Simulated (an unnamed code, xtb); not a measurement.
A geometry optimisation of C4H7 with r2SCAN-D4/def2-SVP

The starting geometry of this gas-phase doublet was built from a drawn formula by distance geometry and a force field; its bonds are those of `[CH2]C[C]C`.

```yaml
atoms:
  - { symbol: C, position_ang: [-1.2485, -1.5327, 1.9809] }
  - { symbol: C, position_ang: [-1.4774, -0.1621, 2.4672] }
  - { symbol: C, position_ang: [-0.4919, 0.7466, 1.8536] }
  - { symbol: C, position_ang: [0.5239, 1.6084, 1.2017] }
  - { symbol: H, position_ang: [-1.7772, -1.8533, 1.0748] }
  - { symbol: H, position_ang: [-0.5223, -2.1790, 2.4601] }
  - { symbol: H, position_ang: [-2.4595, 0.2094, 2.2018] }
  - { symbol: H, position_ang: [-1.3645, -0.1096, 3.5339] }
  - { symbol: H, position_ang: [0.4397, 1.6197, 0.1103] }
  - { symbol: H, position_ang: [1.5311, 1.3428, 1.4551] }
  - { symbol: H, position_ang: [0.4093, 2.6636, 1.5506] }
```

Q: Predict what it relaxes into with r2SCAN-D4/def2-SVP.

A: It rearranges to `C[C]1CC1`. Contacts that close: C1–C3 (2.40 → 1.47 Å).

The energy falls by 2.86 eV over 15 steps:

```tsv
step	E − E(last) (eV)
1	2.863
3	2.457
4	2.081
6	0.405
7	0.144
9	0.059
10	0.033
12	0.003
13	0.000
15	0.000
```

Final geometry (Å):

```yaml
atoms:
  - { symbol: C, position_ang: [-0.7857, -1.0666, 1.8784] }
  - { symbol: C, position_ang: [-1.6106, 0.0175, 2.5795] }
  - { symbol: C, position_ang: [-0.2392, 0.2719, 2.1258] }
  - { symbol: C, position_ang: [0.3726, 1.2987, 1.2579] }
  - { symbol: H, position_ang: [-1.0604, -1.3472, 0.8507] }
  - { symbol: H, position_ang: [-0.4418, -1.9141, 2.4863] }
  - { symbol: H, position_ang: [-2.4465, 0.4734, 2.0284] }
  - { symbol: H, position_ang: [-1.8123, -0.1127, 3.6512] }
  - { symbol: H, position_ang: [-0.2282, 1.4387, 0.3342] }
  - { symbol: H, position_ang: [1.3889, 1.0144, 0.9396] }
  - { symbol: H, position_ang: [0.4259, 2.2796, 1.7579] }
```

From the same start GFN2-xTB reaches the same bonding as this run.

No frequencies were run, so the end isn't proven a minimum. Open shells are spin-unrestricted. Run with the unnamed code, 3.4 min on 2 threads of AMD EPYC (Zen 3), on a shared host.
